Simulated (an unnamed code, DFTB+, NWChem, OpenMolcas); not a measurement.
# Loss of H2O: C3H4O2 → C3H2O + H2O

Species: C3H4O2 `O=C/C=C\O`, singlet; C3H2O `C#CC=O`, singlet; H2O (water) `O`, singlet. This is a balance of energies; it says nothing on the path, which may need atoms to shift.

Shapes, held fixed at every level: PBE0-D4/def2-TZVP. Flexible molecules stand in one conformer, not always the lowest. Programs: unnamed code, DFTB+ 25.1, NWChem 7.3.0, OpenMolcas 26.06. A level may come from different programs for different species; with the same settings they agree closely. Electronic energies: no zero-point or thermal term.

```
                             level            kind  ΔE (kJ/mol)
                             DFTB1  semi-empirical       +127.4
                         HF/STO-3G    Hartree–Fock       +277.5
                          HF/3-21G    Hartree–Fock       +217.0
                       HF/def2-SVP    Hartree–Fock       +194.4
B3LYP/6-31G* (Cartesian functions)   global hybrid       +247.0
                     PBE0/def2-SVP   global hybrid       +268.9
```

PBE0/def2-SVP gives ΔE = +268.9 kJ/mol; the levels span +127.4 to +277.5. DFTB1 strays far from the other rows. The median of the levels is +232.0. No measured value is set beside it here. Rows in sets without polarisation functions are far from converged.

The unnamed code was a development build.
